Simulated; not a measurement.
Computed with an electronic-structure code on PBE0-D4/def2-TZVP structures; ΔE is electronic, products minus reactants. CBS: MP2 limit from def2 TZ/QZ plus the TZ coupled-cluster correction, frozen cores. This one scheme is used for every species. DFT in def2-TZVPP. B3LYP here is the variant with VWN-RPA as its local correlation; programs differ in this. One conformer a species, not always the lowest.

Consider the substitution at a C–C bond: `C#CCCF` + `SS` → `FCSS` + `C#CC`.

Q: Is it downhill or uphill in electronic energy at CCSD(T)/CBS, and by how much? (Best estimate.)

A: Computed: Downhill: ΔE = -1.3 kcal/mol.

Q: What do these levels give: B97M-V, ωB97X-V, ωB97M-V, B3LYP, SCS-MP2/def2-TZVPP, HF/CBS(def2)? (Best estimate.)

A: Computed: B97M-V -2.3, ωB97X-V -1.5, ωB97M-V -1.7, B3LYP -2.1, SCS-MP2/def2-TZVPP -0.7, HF/CBS(def2) 1.0 kcal/mol.

Largest T1 diagnostic among the species: 0.012.

From PBE to PBE0 (25 % exact exchange), in def2-TZVPP and without D4, ΔE moves by +1.3 kcal/mol. In def2-TZVPP, CCSD(T) changes the Hartree–Fock value by −1.5 kcal/mol (the triples alone add −0.7 kcal/mol) and MP2 changes it by −2.3 kcal/mol.

Wall-clock times of runs on species here (4 to 10 atoms): PBE0-D4/def2-TZVPP single point (4 runs), 0.65 to 2.4 s each; PBE0-D4/def2-TZVP vibrational analysis (4 runs), 11 s to 1.8 min each. They ran on 2 to 4 threads of Arm Neoverse V1 or Arm Neoverse V2 (where recorded). Some hosts were shared, so the times are rough. The program was a development build.
